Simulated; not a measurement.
**Nudged elastic band run: CH$_{6}$Al**

Input:

```yaml
crystal:
  periodic: [false, false, false]
  atoms:
    - { symbol: Al, position_ang: [-0.007866, 0.016282, -0.267325] }
    - { symbol: H, position_ang: [-0.10522, -0.002419, 1.323731] }
    - { symbol: C, position_ang: [1.732681, 0.021099, -1.16022] }
    - { symbol: H, position_ang: [2.081914, -1.019251, -1.294427] }
    - { symbol: H, position_ang: [1.69948, 0.473199, -2.164396] }
    - { symbol: H, position_ang: [2.508168, 0.536541, -0.570969] }
    - { symbol: H, position_ang: [-1.354589, -0.002236, -1.120874] }
    - { symbol: H, position_ang: [-0.118869, -0.023315, 4.558679] }
magnetization:
  spin_polarized: true
  initial_magnetization: 1
basis:
  gaussian: { orbitals: def2-SVP }
hamiltonian:
  xc: pbe0
neb:
  order_check: false
  images: 5
  f_tol: 0.05
  max_iterations: 60
  final_atoms:
    - { symbol: Al, position_ang: [-0.10098883, 0.0770245, -0.61930386] }
    - { symbol: H, position_ang: [-0.16698011, 0.10804167, 3.22824199] }
    - { symbol: C, position_ang: [1.75157904, 0.02313898, -1.28688662] }
    - { symbol: H, position_ang: [1.9788329, -0.99641786, -1.64804629] }
    - { symbol: H, position_ang: [1.85072415, 0.69811336, -2.15596752] }
    - { symbol: H, position_ang: [2.5130265, 0.30185301, -0.54356403] }
    - { symbol: H, position_ang: [-1.28765685, -0.26364829, -1.65586806] }
    - { symbol: H, position_ang: [-0.10283779, 0.05179463, 3.98559338] }
  initial_path:
    images:
      - { positions_ang: [[-0.007866, 0.016282, -0.267325], [-0.10522, -0.002419, 1.323731], [1.732681, 0.021099, -1.16022], [2.081914, -1.019251, -1.294427], [1.69948, 0.473199, -2.164396], [2.508168, 0.536541, -0.570969], [-1.354589, -0.002236, -1.120874], [-0.118869, -0.023315, 4.558679]] }
      - { positions_ang: [[-0.00523236, 0.01083645, -0.17810886], [-0.06989238, -0.00155789, 1.48592842], [1.72366688, 0.01405413, -1.10193421], [2.06636098, -1.02824383, -1.24814089], [1.65588812, 0.48474436, -2.09718703], [2.49725632, 0.53709344, -0.51195843], [-1.35348556, -0.00157681, -1.00696038], [-0.07886301, -0.01544985, 3.96256039]] }
      - { positions_ang: [[-0.00259872, 0.00539091, -0.08889272], [-0.03456475, -0.00069678, 1.64812584], [1.71465275, 0.00700926, -1.04364843], [2.05080796, -1.03723667, -1.20185477], [1.61229625, 0.49628972, -2.02997806], [2.48634464, 0.53764587, -0.45294787], [-1.35238211, -0.00091762, -0.89304677], [-0.03885702, -0.00758469, 3.36644178]] }
      - { positions_ang: [[3.492e-05, -5.464e-05, 0.00032342], [0.00076287, 0.00016433, 1.81032326], [1.70563863, -3.562e-05, -0.98536264], [2.03525494, -1.0462295, -1.15556866], [1.56870437, 0.50783508, -1.96276909], [2.47543296, 0.53819831, -0.3939373], [-1.35127867, -0.00025843, -0.77913315], [0.00114897, 0.00028046, 2.77032317]] }
      - { positions_ang: [[-0.03363966, 0.02563841, -0.20621901], [-0.05515145, 0.03612344, 2.28296283], [1.7209521, 0.00768925, -1.08587063], [2.01644759, -1.02962562, -1.31972787], [1.66271097, 0.57126118, -2.02716857], [2.48796414, 0.45941654, -0.44381287], [-1.3300714, -0.08805505, -1.07137812], [-0.03351328, 0.01745185, 3.17541324]] }
      - { positions_ang: [[-0.06731425, 0.05133145, -0.41276143], [-0.11106578, 0.07208256, 2.75560241], [1.73626557, 0.01541411, -1.18637863], [1.99764024, -1.01302174, -1.48388708], [1.75671756, 0.63468727, -2.09156804], [2.50049532, 0.38063477, -0.49368845], [-1.30886412, -0.17585167, -1.36362309], [-0.06817553, 0.03462324, 3.58050331]] }
      - { positions_ang: [[-0.10098883, 0.0770245, -0.61930386], [-0.16698011, 0.10804167, 3.22824199], [1.75157904, 0.02313898, -1.28688662], [1.9788329, -0.99641786, -1.64804629], [1.85072415, 0.69811336, -2.15596752], [2.5130265, 0.30185301, -0.54356403], [-1.28765685, -0.26364829, -1.65586806], [-0.10283779, 0.05179463, 3.98559338]] }
```

Command:

```bash
$ dft run input.yaml --threads 1 --pin off --max-ram 2048MiB --backend cpu --events-out ev --progress --plain --runs-dir out
```

Output, in part (warnings, iteration lines, the closing report on the highest movable image, with atoms numbered from 0):

```
NEB end point (image 0): max|allowed force component| = 2.464e-2 eV/Å (the criterion of neb.relax_end_points is 1.000e-2)
NEB end point (image 6): max|allowed force component| = 1.326e-2 eV/Å (the criterion of neb.relax_end_points is 1.000e-2)
NEB iter   1: max|band force component| = 2.533e0 eV/Å  barrier→ = 0.1282 eV  barrier← = 0.9507 eV  Δτ_max = 0.1994 Å  (185 SCF iters)
NEB iter   2: max|band force component| = 1.248e0 eV/Å  barrier→ = 0.0453 eV  barrier← = 0.8678 eV  Δτ_max = 0.1972 Å  (136 SCF iters)
NEB iter   3: max|band force component| = 4.515e-1 eV/Å  barrier→ = 0.0392 eV  barrier← = 0.8617 eV  CI = image 2  Δτ_max = 0.1013 Å  (125 SCF iters)
NEB iter   4: max|band force component| = 3.645e-1 eV/Å  barrier→ = 0.0412 eV  barrier← = 0.8637 eV  CI = image 2  Δτ_max = 0.0716 Å  (127 SCF iters)
NEB iter   5: max|band force component| = 7.882e-2 eV/Å  barrier→ = 0.0422 eV  barrier← = 0.8647 eV  CI = image 2  Δτ_max = 0.0647 Å  (126 SCF iters)
NEB iter   6: max|band force component| = 8.177e-2 eV/Å  barrier→ = 0.0423 eV  barrier← = 0.8648 eV  CI = image 2  Δτ_max = 0.0324 Å  (119 SCF iters)
NEB iter   7: max|band force component| = 4.486e-2 eV/Å  barrier→ = 0.0422 eV  barrier← = 0.8648 eV  CI = image 2  Δτ_max = 0.0000 Å  (246 SCF iters)
Total energy: -7721.06100995 eV, -283.7437585924 hartree
Atom 0 at    -0.002785     0.013658    -0.042502 Å, force     0.001997    -0.007710    -0.002029 eV/Å
Atom 1 at    -0.028233    -0.001425     1.582238 Å, force     0.000563     0.003051    -0.002741 eV/Å
Atom 2 at     1.701537     0.019925    -1.002106 Å, force    -0.006341     0.007935     0.003479 eV/Å
Atom 3 at     2.037948    -1.020022    -1.166801 Å, force    -0.001090    -0.004312    -0.000262 eV/Å
Atom 4 at     1.625147     0.488448    -1.996441 Å, force     0.001239    -0.000064    -0.001125 eV/Å
Atom 5 at     2.503366     0.523525    -0.438867 Å, force     0.002156     0.000070     0.000241 eV/Å
Atom 6 at    -1.393325    -0.014280    -0.822146 Å, force     0.001656     0.001435     0.000824 eV/Å
Atom 7 at    -0.007956    -0.009930     3.190823 Å, force    -0.000179    -0.000405     0.001613 eV/Å
Dipole moment:     0.147140     0.004139    -0.204914 e Å
```

The forces met the threshold. A vibrational analysis at the climbing image gives one clearly imaginary mode, 373i cm⁻¹, and a faint second one (23i cm⁻¹) that may be numerical noise or a soft torsion: probably a first-order saddle point.

Final band (atoms are numbered from 1 in the order of the input):

```json
{"image": "0", "path coordinate (Å)": "0.00", "energy (kcal/mol)": "0.0", "Al1–H2 (Å)": "1.59", "H2–H8 (Å)": "3.24"}
{"image": "1", "path coordinate (Å)": "0.74", "energy (kcal/mol)": "0.2", "Al1–H2 (Å)": "1.59", "H2–H8 (Å)": "2.44"}
{"image": "2", "path coordinate (Å)": "1.48", "energy (kcal/mol)": "1.0", "Al1–H2 (Å)": "1.63", "H2–H8 (Å)": "1.61"}
{"image": "3", "path coordinate (Å)": "2.15", "energy (kcal/mol)": "-14.1", "Al1–H2 (Å)": "2.33", "H2–H8 (Å)": "0.80"}
{"image": "4", "path coordinate (Å)": "2.81", "energy (kcal/mol)": "-18.0", "Al1–H2 (Å)": "2.90", "H2–H8 (Å)": "0.77"}
{"image": "5", "path coordinate (Å)": "3.48", "energy (kcal/mol)": "-18.9", "Al1–H2 (Å)": "3.47", "H2–H8 (Å)": "0.76"}
{"image": "6", "path coordinate (Å)": "4.14", "energy (kcal/mol)": "-19.0", "Al1–H2 (Å)": "3.85", "H2–H8 (Å)": "0.76"}
```

The run took 93 s on 1 thread of Arm Neoverse V1 (shared host), peak memory 0.11 GiB.
